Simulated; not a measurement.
Task: a geometry optimisation of C3H5FN2, SMILES N#CC(F)CN, with the DFT code, driven from Python. Give the script and its output. Settings: PBE, cc-pVDZ basis, multiplicity 1, D4 dispersion.

```tsv
atom	x (Å)	y (Å)	z (Å)
N	-0.2100	-2.5045	1.9478
C	0.1054	-1.7043	1.1350
C	0.5348	-0.7171	0.1311
F	0.6459	-1.2952	-1.0942
C	-0.3762	0.4847	0.0824
N	0.0650	1.5531	-0.8379
H	1.6198	-0.4009	0.3677
H	-1.3398	0.1816	-0.2150
H	-0.4653	0.9549	1.1392
H	0.1515	1.1340	-1.7491
H	-0.6658	2.2568	-0.8863
```

`opt_c3h5fn2.py`
```python
"""Minimum-energy structure of C3H5FN2."""

import logging
import sys

import dft as az
from ase import Atoms
import numpy as np

logging.basicConfig(stream=sys.stdout, format="%(levelname)s:%(name)s:%(message)s")
log = logging.getLogger("run")
log.setLevel(logging.INFO)

BASIS_SET = "cc-pVDZ"
XC = "PBE"
DISPERSION = "d4"


def main() -> None:
    atoms = Atoms(["N", "C", "C", "F", "C", "N", "H", "H", "H", "H", "H"], positions=[
        (-0.21, -2.5045, 1.9478),
        (0.1054, -1.7043, 1.135),
        (0.5348, -0.7171, 0.1311),
        (0.6459, -1.2952, -1.0942),
        (-0.3762, 0.4847, 0.0824),
        (0.065, 1.5531, -0.8379),
        (1.6198, -0.4009, 0.3677),
        (-1.3398, 0.1816, -0.215),
        (-0.4653, 0.9549, 1.1392),
        (0.1515, 1.134, -1.7491),
        (-0.6658, 2.2568, -0.8863),
    ])
    c3h5fn2 = az.Crystal.molecule_from_ase(atoms)

    job = (
        c3h5fn2.calculation()
        .basis(gaussian=BASIS_SET)
        .functional(XC, dispersion=DISPERSION)
    )
    symbols = [site.symbol for site in c3h5fn2.cartesian_sites]
    start = np.array([site.position_ang for site in c3h5fn2.cartesian_sites], dtype=float)
    summary = job.relax(force_tolerance=0.01).run(threads=1, pin="off").report
    end = np.array(summary["positions_ang"])

    log.info("reference energy %16.6f eV" % summary["reference_energy_ev"])
    log.info("total energy     %16.6f eV" % summary["free_energy_ev"])
    print("occupied (up, down):", summary["n_occupied"], " virtual:", summary["n_virtual"], " frozen:", summary["n_frozen"])

    log.info("bond        before    after (A)")
    for i, j in [(0, 1), (1, 2), (2, 3), (2, 4), (2, 6), (4, 5), (4, 7), (4, 8), (5, 9), (5, 10)]:
        d0, d1 = (np.linalg.norm(xyz[i] - xyz[j]) for xyz in (start, end))
        print(f"{symbols[i]}{i}-{symbols[j]}{j}".ljust(10), f"{d0:8.4f} {d1:8.4f}")
    for i, j, k in [(0, 1, 2), (1, 2, 3), (1, 2, 4), (1, 2, 6), (3, 2, 4), (3, 2, 6), (4, 2, 6), (2, 4, 5)]:
        u, v = end[i] - end[j], end[k] - end[j]
        log.info(f"angle {symbols[i]}{i}-{symbols[j]}{j}-{symbols[k]}{k}: {np.degrees(np.arccos(np.clip(u @ v / np.linalg.norm(u) / np.linalg.norm(v), -1, 1))):.2f} deg")

    charges = summary["charge_distribution"]
    print("dipole moment", round(4.803205 * float(np.linalg.norm(charges["dipole_moment_e_ang"])), 3), "D")
    print("Mulliken:", [(s, round(q, 3)) for s, q in zip(symbols, charges["mulliken_charges_e"])])
    with open("c3h5fn2_opt.xyz", "w") as handle:
        handle.write(f"{len(symbols)}\nrelaxed C3H5FN2\n")
        handle.writelines(f"{s:2s} {x:11.6f} {y:11.6f} {z:11.6f}\n" for s, (x, y, z) in zip(symbols, end))


if __name__ == "__main__":
    main()
```

```console
$ python opt_c3h5fn2.py
INFO:run:reference energy     -8878.523142 eV
INFO:run:total energy         -8878.716345 eV
occupied (up, down): [23, 23]  virtual: [86, 86]  frozen: 0
INFO:run:bond        before    after (A)
N0-C1        1.1834   1.1735
C1-C2        1.4720   1.4716
C2-F3        1.3594   1.4068
C2-C4        1.5088   1.5277
C2-H6        1.1546   1.1123
C4-N5        1.4775   1.4599
C4-H7        1.0530   1.1190
C4-H8        1.1601   1.1105
N5-H9        1.0067   1.0305
N5-H10       1.0157   1.0285
INFO:run:angle N0-C1-C2: 178.54 deg
INFO:run:angle C1-C2-F3: 109.09 deg
INFO:run:angle C1-C2-C4: 112.29 deg
INFO:run:angle C1-C2-H6: 109.72 deg
INFO:run:angle F3-C2-C4: 108.76 deg
INFO:run:angle F3-C2-H6: 107.43 deg
INFO:run:angle C4-C2-H6: 109.43 deg
INFO:run:angle C2-C4-N5: 108.02 deg
dipole moment 3.537 D
Mulliken: [('N', -0.101), ('C', -0.043), ('C', 0.169), ('F', -0.196), ('C', 0.012), ('N', -0.167), ('H', 0.061), ('H', 0.037), ('H', 0.053), ('H', 0.089), ('H', 0.085)]
```

`c3h5fn2_opt.xyz`, as written:
```text
11
relaxed C3H5FN2
N    -0.189733   -2.484716    1.931085
C     0.144223   -1.697233    1.127707
C     0.549428   -0.682389    0.142042
F     0.612419   -1.277222   -1.131311
C    -0.424308    0.493469    0.087335
N     0.125220    1.492909   -0.823885
H     1.568156   -0.308231    0.385729
H    -1.432859    0.083361   -0.171248
H    -0.497916    0.922592    1.108909
H     0.117406    1.097083   -1.775329
H    -0.506735    2.303477   -0.860335
```

What to keep in mind:
- Total energies depend on the basis set; only differences at equal settings carry meaning.
- The end point is the stationary point reached from this start; no frequency run checks that it is a minimum, and the basis set is modest.
- Total less reference energy is the dispersion correction.
- Run time: 59 s on 1 thread of Arm Neoverse N1 (shared host), peak memory 0.22 GiB.

(Lines on the test bed's own set-up are left out of the output.)
